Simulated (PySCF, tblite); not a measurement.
# C2HCl2F: metal-cation adducts, part 3 of 4

tblite 0.8.0 and PySCF 2.14.0. Atoms count from 0. The steps go on from the part before.

### 18 Single point (C₂HCl₂FLi+): wB97X-D3(BJ)/def2-TZVP

Geometry: PBE0-D3(BJ)/def2-SVP.

What the job is given:

```
{"job": {"kind": "sp", "xc": "wB97X", "basis": "def2-TZVP", "d3": "d3bj", "grid": 2}, "charge": 1, "multiplicity": 1}
F      1.923315     0.570643    -0.042764
C      0.914238    -0.346111    -0.116791
C     -0.346346     0.080209    -0.032985
Cl    -0.659553     1.790187     0.168477
Cl    -1.689607    -0.931150    -0.108120
H      1.260508    -1.371258    -0.242698
Li     1.680663     2.404252     0.158330
```

Output:

```text
coarse grid: 8200 points
cycle   1  E = -1104.4057257835  dE =  1.192e+00  |g| = 6.693e-01  |ddm| = 2.165e+00
cycle   2  E = -1104.4049900318  dE =  7.358e-04  |g| = 7.584e-01  |ddm| = 8.425e-01
cycle   3  E = -1104.5146865854  dE = -1.097e-01  |g| = 6.750e-02  |ddm| = 3.836e-01
cycle   4  E = -1104.5155630458  dE = -8.765e-04  |g| = 3.450e-02  |ddm| = 7.581e-02
cycle   5  E = -1104.5158362814  dE = -2.732e-04  |g| = 8.007e-03  |ddm| = 3.380e-02
cycle   6  E = -1104.5158565687  dE = -2.029e-05  |g| = 2.066e-03  |ddm| = 1.016e-02
cycle   7  E = -1104.5158586441  dE = -2.075e-06  |g| = 7.017e-04  |ddm| = 3.950e-03
final grid: 73736 points
cycle   8  E = -1104.5007209669  dE = -2.158e-04  |g| = 9.358e-03  |ddm| = 5.291e-02
cycle   9  E = -1104.5007239605  dE = -2.994e-06  |g| = 7.043e-03  |ddm| = 7.496e-03
cycle  10  E = -1104.5007297756  dE = -5.815e-06  |g| = 1.609e-03  |ddm| = 3.252e-03
cycle  11  E = -1104.5007301660  dE = -3.904e-07  |g| = 2.618e-04  |ddm| = 8.156e-04
cycle  12  E = -1104.5007301858  dE = -1.979e-08  |g| = 1.080e-04  |ddm| = 3.263e-04
cycle  13  E = -1104.5007301893  dE = -3.570e-09  |g| = 4.575e-05  |ddm| = 1.172e-04
converged SCF energy = -1104.5007301893
```

Wall time 8.3 s (1 thread of Arm Neoverse V1, shared host).

### 19 Optimising the geometry with GFN2-xTB

This step treats C2HCl2FLi+, `FC=C(Cl)Cl.[Li+]`.

What the job is given:

```
{"job": {"kind": "relax", "xc": "GFN2-xTB", "basis": "xTB"}, "charge": 1, "multiplicity": 1}
F      1.542500     0.971600    -0.046200
C      0.730800    -0.074000    -0.101600
C     -0.568900     0.005600     0.045700
Cl    -1.376100     1.532900     0.241800
Cl    -1.579400    -1.394000    -0.005800
H      1.242500    -1.038700    -0.227900
Li    -0.978800     0.124200    -2.039400
```

Output:

```text
step      E/eV     max force
  0    -502.19724    1.787
  1    -502.22028    1.215
  2    -502.24011    0.451
  3    -502.25849    0.560
  4    -502.28030    0.941
  5    -502.30625    0.858
  6    -502.33062    0.532
  7    -502.35571    0.495
  8    -502.38366    0.669
  9    -502.41802    0.923
 10    -502.46047    0.910
 11    -502.51183    0.733
 12    -502.56136    0.793
 13    -502.60608    0.802
 14    -502.66034    0.785
 15    -502.70099    0.517
 16    -502.72498    0.513
 17    -502.74223    0.487
 18    -502.76891    0.427
 19    -502.78878    0.511
 20    -502.81121    0.439
 21    -502.83035    0.463
 22    -502.84813    0.484
 23    -502.86416    0.605
 24    -502.88028    0.494
 25    -502.89026    0.251
 26    -502.89604    0.232
 27    -502.90074    0.207
 28    -502.90587    0.271
 29    -502.91148    0.278
 30    -502.91805    0.357
 31    -502.92594    0.418
 32    -502.93477    0.423
 33    -502.94073    0.201
 34    -502.94324    0.144
 35    -502.94498    0.145
 36    -502.94673    0.127
 37    -502.94855    0.128
 38    -502.94954    0.092
 39    -502.94996    0.055
 40    -502.95020    0.044
 41    -502.95052    0.076
 42    -502.95095    0.081
 43    -502.95127    0.069
 44    -502.95142    0.039
 45    -502.95148    0.025
 46    -502.95152    0.024
 47    -502.95158    0.028
 48    -502.95163    0.032
 49    -502.95166    0.017
 50    -502.95168    0.012
 51    -502.95169    0.010
```

The steps of the relaxation: (not every step is listed)

| step | energy from step 0 (eV) | largest force (eV/Å) |
| --- | --- | --- |
| 0 | 0.0000 | 1.7875 |
| 1 | -0.0230 | 1.2146 |
| 2 | -0.0429 | 0.4511 |
| 3 | -0.0612 | 0.5604 |
| 4 | -0.0831 | 0.9410 |
| 5 | -0.1090 | 0.8584 |
| 6 | -0.1334 | 0.5321 |
| 7 | -0.1585 | 0.4951 |
| 8 | -0.1864 | 0.6686 |
| 11 | -0.3146 | 0.7329 |
| 14 | -0.4631 | 0.7845 |
| 17 | -0.5450 | 0.4872 |
| 20 | -0.6140 | 0.4395 |
| 23 | -0.6669 | 0.6054 |
| 26 | -0.6988 | 0.2317 |
| 29 | -0.7142 | 0.2783 |
| 32 | -0.7375 | 0.4226 |
| 35 | -0.7477 | 0.1450 |
| 38 | -0.7523 | 0.0916 |
| 41 | -0.7533 | 0.0757 |
| 44 | -0.7542 | 0.0388 |
| 46 | -0.7543 | 0.0236 |
| 47 | -0.7543 | 0.0279 |
| 48 | -0.7544 | 0.0321 |
| 49 | -0.7544 | 0.0174 |
| 50 | -0.7544 | 0.0124 |
| 51 | -0.7544 | 0.0100 |

Close pairs (by a distance rule), those that changed most:

| bond | before (Å) | after (Å) | change (Å) |
| --- | --- | --- | --- |
| C2–Li6 | 2.128 | 2.716 | +0.588 |
| Cl3–Li6 | 2.710 | 2.259 | -0.451 |
| Cl4–Li6 | 2.608 | 2.292 | -0.316 |
| C2–Cl3 | 1.739 | 1.718 | -0.020 |
| C1–C2 | 1.310 | 1.330 | +0.020 |
| C2–Cl4 | 1.727 | 1.709 | -0.018 |
| C1–H5 | 1.099 | 1.084 | -0.015 |
| F0–C1 | 1.325 | 1.314 | -0.010 |

The next job starts from the end point, and lists it.

### 20 Vibrational analysis with GFN2-xTB

What the job is given:

```
{"job": {"kind": "ir", "xc": "GFN2-xTB", "basis": "xTB"}, "charge": 1, "multiplicity": 1}
F      1.740123     0.886516     0.436797
C      0.982002    -0.155071     0.175695
C     -0.233500    -0.005206    -0.343815
Cl    -0.933223     1.519370    -0.716853
Cl    -1.263314    -1.320173    -0.704790
H      1.436164    -1.108594     0.419628
Li    -2.715616     0.310705    -1.400010
```

Output:

```text
mode    cm-1     km/mol
  1      66.7     55.39
  2     153.9      4.91
  3     253.3     10.23
  4     254.2     34.98
  5     276.3     46.18
  6     350.5    100.71
  7     405.4      9.22
  8     432.3      5.79
  9     605.5      5.79
 10     783.1     12.54
 11     853.0     15.06
 12    1155.8    110.26
 13    1187.5     16.34
 14    1654.6     58.51
 15    3042.8     53.15
ZPE 68.634  H(298)-E 89.418  G(298)-E -14.122 kJ/mol  S 347.27 J/(mol K)
```

Which atoms move in the most intense modes:

| cm⁻¹ | km/mol | atoms |
| --- | --- | --- |
| 67 | 55.4 | Li6 73 %, Cl3 14 % |
| 254 | 35.0 | Li6 46 %, Cl3 31 % |
| 276 | 46.2 | Li6 55 %, Cl4 29 % |
| 350 | 100.7 | Li6 67 %, Cl3 18 %, Cl4 13 % |
| 1156 | 110.3 | F0 34 %, C1 31 %, H5 30 % |
| 1188 | 16.3 | H5 61 %, C1 18 %, C2 15 % |
| 1655 | 58.5 | C1 52 %, C2 45 % |
| 3043 | 53.1 | H5 92 % |

### 21 Optimising the geometry at PBE0-D3(BJ)/def2-SVP

This step treats C2HCl2FLi+, `FC=C(Cl)Cl.[Li+]`.

The job, as its differences from that of step 20:

```diff
@@ -1,2 +1,2 @@
-{"job": {"kind": "ir", "xc": "GFN2-xTB", "basis": "xTB"}, "charge": 1, "multiplicity": 1}
+{"job": {"xc": "PBE0", "basis": "def2-SVP", "d3": "d3bj", "grid": 1, "kind": "geom"}, "charge": 1, "multiplicity": 1}
 F      1.740123     0.886516     0.436797
```

Output:

```text
step   0  E = -1103.40410803  max force = 0.018228
step   1  E = -1103.40701811  max force = 0.004716
step   2  E = -1103.40716123  max force = 0.001227
step   3  E = -1103.40707107  max force = 0.002758
step   4  E = -1103.40713629  max force = 0.001495
step   5  E = -1103.40712859  max force = 0.000442
step   6  E = -1103.40712778  max force = 0.000165
optimisation converged
```

It took 21 s on 1 thread of Arm Neoverse V1, shared host.

Step by step: (the energy doesn't fall at every step)

```
step  energy from step 0 (eV)  largest force component (eV/Å)
   0                   0.0000                          0.9373
   1                  -0.0792                          0.2425
   2                  -0.0831                          0.0631
   3                  -0.0806                          0.1418
   4                  -0.0824                          0.0769
   5                  -0.0822                          0.0227
   6                  -0.0822                          0.0085
```

Distances of close pairs at the start and the end, largest changes first:

| bond | before (Å) | after (Å) | change (Å) |
| --- | --- | --- | --- |
| Cl3–Li6 | 2.259 | 2.418 | +0.158 |
| Cl4–Li6 | 2.292 | 2.428 | +0.136 |
| C2–Cl4 | 1.709 | 1.732 | +0.024 |
| C2–Cl3 | 1.718 | 1.734 | +0.015 |
| F0–C1 | 1.314 | 1.300 | -0.014 |
| C1–H5 | 1.084 | 1.095 | +0.011 |
| C1–C2 | 1.330 | 1.336 | +0.006 |

The final coordinates are the input of the step that follows.

```
                         at the end point                value
  point group (found at 0.08 Å tolerance)                   Cs
rotational constants (GHz, main isotopes)  3.574, 2.090, 1.319
```

### 22 Single point (C2HCl2FLi+): wB97X-D3(BJ)/def2-TZVP

Geometry: PBE0-D3(BJ)/def2-SVP.

What the job is given:

```
{"job": {"kind": "sp", "xc": "wB97X", "basis": "def2-TZVP", "d3": "d3bj", "grid": 2}, "charge": 1, "multiplicity": 1}
F      1.762591     0.820840     0.472091
C      0.989952    -0.187099     0.194461
C     -0.219258    -0.003105    -0.343041
Cl    -0.841239     1.573843    -0.707697
Cl    -1.281995    -1.316045    -0.727387
H      1.386530    -1.180821     0.426006
Li    -2.818593     0.410786    -1.470960
```

Output:

```text
coarse grid: 8200 points
cycle   1  E = -1104.3919800065  dE =  1.244e+00  |g| = 6.674e-01  |ddm| = 2.271e+00
cycle   2  E = -1104.3810117696  dE =  1.097e-02  |g| = 8.038e-01  |ddm| = 9.363e-01
cycle   3  E = -1104.4989002295  dE = -1.179e-01  |g| = 7.286e-02  |ddm| = 4.585e-01
cycle   4  E = -1104.4999919858  dE = -1.092e-03  |g| = 3.059e-02  |ddm| = 7.669e-02
cycle   5  E = -1104.5002298405  dE = -2.379e-04  |g| = 7.981e-03  |ddm| = 3.844e-02
cycle   6  E = -1104.5002528008  dE = -2.296e-05  |g| = 2.387e-03  |ddm| = 1.034e-02
cycle   7  E = -1104.5002557166  dE = -2.916e-06  |g| = 6.980e-04  |ddm| = 5.480e-03
final grid: 73736 points
cycle   8  E = -1104.4949364061  dE = -7.170e-05  |g| = 7.818e-03  |ddm| = 5.079e-02
cycle   9  E = -1104.4949383656  dE = -1.959e-06  |g| = 5.847e-03  |ddm| = 8.130e-03
cycle  10  E = -1104.4949423074  dE = -3.942e-06  |g| = 1.390e-03  |ddm| = 3.600e-03
cycle  11  E = -1104.4949425881  dE = -2.807e-07  |g| = 1.733e-04  |ddm| = 8.748e-04
cycle  12  E = -1104.4949425990  dE = -1.090e-08  |g| = 9.331e-05  |ddm| = 2.660e-04
cycle  13  E = -1104.4949426012  dE = -2.211e-09  |g| = 2.205e-05  |ddm| = 8.285e-05
converged SCF energy = -1104.4949426012
```

It took 8.4 s on 1 thread of Arm Neoverse V1, shared host.

### 23 Optimising the geometry with GFN2-xTB

This step treats C2HCl2FZn (+2), `FC=C(Cl)Cl.[Zn+2]`.

What the job is given:

```
{"job": {"kind": "relax", "xc": "GFN2-xTB", "basis": "xTB"}, "charge": 2, "multiplicity": 1}
F      1.542500     0.971600    -0.046200
C      0.730800    -0.074000    -0.101600
C     -0.568900     0.005600     0.045700
Cl    -1.376100     1.532900     0.241800
Cl    -1.579400    -1.394000    -0.005800
H      1.242500    -1.038700    -0.227900
Zn    -0.967100     0.121100    -1.977600
```

Output:

```text
step      E/eV     max force
  0    -486.50023    4.318
  1    -486.78908    2.148
  2    -486.95492    2.014
  3    -487.59684    1.425
  4    -487.79874    1.690
  5    -487.89031    1.347
  6    -488.07046    0.947
  7    -488.11322    0.752
  8    -488.23300    1.196
  9    -488.34345    1.549
 10    -488.48970    1.303
 11    -488.61550    0.957
 12    -488.70156    0.939
 13    -488.76390    0.740
 14    -488.85462    0.664
 15    -488.87970    0.631
 16    -488.92762    0.915
 17    -488.95638    0.869
 18    -488.98983    0.548
 19    -489.00770    0.294
 20    -489.02209    0.245
 21    -489.01002    1.237
 22    -489.04624    0.436
 23    -489.05220    0.391
 24    -489.07021    0.161
 25    -489.07222    0.150
 26    -489.07423    0.106
 27    -489.07512    0.086
 28    -489.07597    0.104
 29    -489.07674    0.098
 30    -489.07744    0.070
 31    -489.07777    0.048
 32    -489.07794    0.046
 33    -489.07811    0.054
 34    -489.07836    0.064
 35    -489.07864    0.049
 36    -489.07882    0.037
 37    -489.07892    0.033
 38    -489.07902    0.045
 39    -489.07912    0.045
 40    -489.07920    0.027
 41    -489.07923    0.016
 42    -489.07924    0.008
```

Step by step: (not every step is listed)

| step | energy from step 0 (eV) | largest force (eV/Å) |
| --- | --- | --- |
| 0 | 0.0000 | 4.3179 |
| 1 | -0.2889 | 2.1478 |
| 2 | -0.4547 | 2.0137 |
| 3 | -1.0966 | 1.4253 |
| 4 | -1.2985 | 1.6901 |
| 5 | -1.3901 | 1.3470 |
| 6 | -1.5702 | 0.9465 |
| 7 | -1.6130 | 0.7520 |
| 8 | -1.7328 | 1.1956 |
| 10 | -1.9895 | 1.3026 |
| 12 | -2.2013 | 0.9393 |
| 14 | -2.3544 | 0.6641 |
| 16 | -2.4274 | 0.9146 |
| 18 | -2.4896 | 0.5483 |
| 20 | -2.5219 | 0.2453 |
| 22 | -2.5460 | 0.4365 |
| 24 | -2.5700 | 0.1615 |
| 26 | -2.5740 | 0.1064 |
| 28 | -2.5757 | 0.1043 |
| 30 | -2.5772 | 0.0704 |
| 32 | -2.5777 | 0.0465 |
| 34 | -2.5781 | 0.0641 |
| 36 | -2.5786 | 0.0369 |
| 37 | -2.5787 | 0.0330 |
| 38 | -2.5788 | 0.0446 |
| 39 | -2.5789 | 0.0448 |
| 40 | -2.5790 | 0.0267 |
| 41 | -2.5790 | 0.0164 |
| 42 | -2.5790 | 0.0081 |

Close pairs (by a distance rule), those that changed most:

```csv
bond,before (Å),after (Å),change (Å)
C2–Zn6,2.065,2.853,+0.788
Cl3–Zn6,2.662,2.499,-0.163
C1–C2,1.310,1.383,+0.072
F0–C1,1.325,1.272,-0.053
Cl4–Zn6,2.561,2.524,-0.037
C2–Cl4,1.727,1.701,-0.026
C2–Cl3,1.739,1.716,-0.023
C1–H5,1.099,1.104,+0.005
```

The next job starts from the end point, and lists it.

### 24 Harmonic vibrations with GFN2-xTB

What the job is given:

```
{"job": {"kind": "ir", "xc": "GFN2-xTB", "basis": "xTB"}, "charge": 2, "multiplicity": 1}
F      1.698088     0.900084     0.461796
C      0.987167    -0.125945     0.219597
C     -0.341651    -0.000500    -0.141985
Cl    -1.130104     1.505656    -0.372420
Cl    -1.361664    -1.323113    -0.462746
H      1.494097    -1.089273     0.404593
Zn    -2.321568     0.257500    -2.180365
```

Output:

```text
mode    cm-1     km/mol
  1      84.9      0.77
  2     121.7      1.22
  3     135.3      1.44
  4     190.6      7.19
  5     242.0     12.70
  6     306.4      1.33
  7     424.9     14.02
  8     444.9     30.01
  9     580.0      5.18
 10     824.0     11.78
 11     831.9      2.15
 12    1141.7     82.57
 13    1237.9     23.50
 14    1445.1    457.85
 15    2836.1    251.36
ZPE 64.882  H(298)-E 86.669  G(298)-E -22.905 kJ/mol  S 367.51 J/(mol K)
```

The strongest bands and the atoms that carry them (share of the mass-weighted mode):

| cm⁻¹ | km/mol | atoms |
| --- | --- | --- |
| 242 | 12.7 | C1 38 %, F0 22 %, H5 18 %, Cl4 12 % |
| 425 | 14.0 | Cl4 53 %, F0 30 %, C1 11 % |
| 445 | 30.0 | C2 75 % |
| 824 | 11.8 | H5 55 %, C1 26 %, C2 15 % |
| 1142 | 82.6 | H5 84 %, C2 13 % |
| 1238 | 23.5 | C1 34 %, C2 31 %, F0 27 % |
| 1445 | 457.9 | C1 66 %, C2 20 %, F0 13 % |
| 2836 | 251.4 | H5 92 % |

### 25 Geometry optimisation at PBE0-D3(BJ)/def2-SVP

This step treats C2HCl2FZn (+2), `FC=C(Cl)Cl.[Zn+2]`.

The job, as its differences from that of step 24:

```diff
@@ -1,2 +1,2 @@
-{"job": {"kind": "ir", "xc": "GFN2-xTB", "basis": "xTB"}, "charge": 2, "multiplicity": 1}
+{"job": {"xc": "PBE0", "basis": "def2-SVP", "d3": "d3bj", "grid": 1, "kind": "geom"}, "charge": 2, "multiplicity": 1}
 F      1.698088     0.900084     0.461796
```

Output:

```text
step   0  E = -2874.20988288  max force = 0.024130
step   1  E = -2874.21009920  max force = 0.006471
step   2  E = -2874.21076453  max force = 0.005281
step   3  E = -2874.21132609  max force = 0.004350
step   4  E = -2874.21119666  max force = 0.006768
step   5  E = -2874.21145986  max force = 0.002116
step   6  E = -2874.21148040  max force = 0.002096
step   7  E = -2874.21149948  max force = 0.000614
step   8  E = -2874.21150220  max force = 0.000384
optimisation converged
```

It took 58 s on 1 thread of Arm Neoverse V1, shared host.

Step by step: (the energy doesn't fall at every step)

| step | energy from step 0 (eV) | largest force component (eV/Å) |
| --- | --- | --- |
| 0 | 0.0000 | 1.2408 |
| 1 | -0.0059 | 0.3328 |
| 2 | -0.0240 | 0.2716 |
| 3 | -0.0393 | 0.2237 |
| 4 | -0.0357 | 0.3480 |
| 5 | -0.0429 | 0.1088 |
| 6 | -0.0435 | 0.1078 |
| 7 | -0.0440 | 0.0316 |
| 8 | -0.0441 | 0.0197 |

Close pairs (by a distance rule), those that changed most:

```
   bond  before (Å)  after (Å)  change (Å)
Cl4–Zn6       2.524      2.445      -0.079
Cl3–Zn6       2.499      2.427      -0.072
 C2–Cl4       1.701      1.730      +0.029
  C1–C2       1.383      1.356      -0.027
 C2–Cl3       1.716      1.736      +0.021
  C1–H5       1.104      1.101      -0.004
  F0–C1       1.272      1.275      +0.003
```

The end geometry stands in the next job.

```
                         at the end point                value
  point group (found at 0.08 Å tolerance)                   C1
rotational constants (GHz, main isotopes)  2.852, 1.063, 0.829
```

(Part 3 of 4 ends here.)
